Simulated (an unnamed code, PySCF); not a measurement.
Stretching the Li1–F2 bond in LiF (multiplicity 1 held). Energies count from the point at 1.562 Å.


Restricted levels (R-, RO-) in cc, def2 and unpolarised 6-31G sets keep to the state of the molecule at rest. Unrestricted levels (U-) break spin symmetry where that is lower. Left out are points that failed, MP2 points that dive below the minimum, coupled-cluster points behind a jump of the amplitudes or a sharp parting from full CI or MRCI, small-basis points behind a change of solution, and semi-empirical points at long bonds. Curves can end on different states.

Cores are frozen in the correlated methods. Rows in 6-31G* carry no dispersion term and start afresh at each structure (6-31G* with six Cartesian d functions).

Codes used: unnamed code (Gaussian basis) for Hartree–Fock, density functionals and correlated methods; PySCF for 6-31G* rows.

Energies in kJ/mol.

```
R (Å)  R-HF/aug-cc-pVTZ  U-PBE/aug-cc-pVTZ  R-B3LYP/6-31G*  U-wB97X-V/aug-cc-pVTZ  U-SCS-MP2/aug-cc-pVTZ
-----  ----------------  -----------------  --------------  ---------------------  ---------------------
1.249               141                147             156                    148                    158
1.405                26                 30              27                     30                     34
1.562                 0                  0               0                      0                      0
1.718                15                 10              19                     11                      8
1.874                47                 37              56                     39                     35
2.108               106                 89             122                     94                     88
2.342               165                142             188                    149                    143
2.733               250                220             288                    232                    225
3.123               318                282             369                    299                    292
3.592               381                335             439                    362                    559
4.216               442                376             497                    425                    571
4.997               496                403             540                    481                    574
6.247               553                425        left out                    528                    575
```

Doubts at one or more of the structures used: a restricted determinant that unrestricted orbitals would lower (R-HF/aug-cc-pVTZ, R-B3LYP/6-31G*); a spin-contaminated determinant (U-PBE/aug-cc-pVTZ, U-wB97X-V/aug-cc-pVTZ, U-SCS-MP2/aug-cc-pVTZ).

The unnamed code is a program for electronic structure.
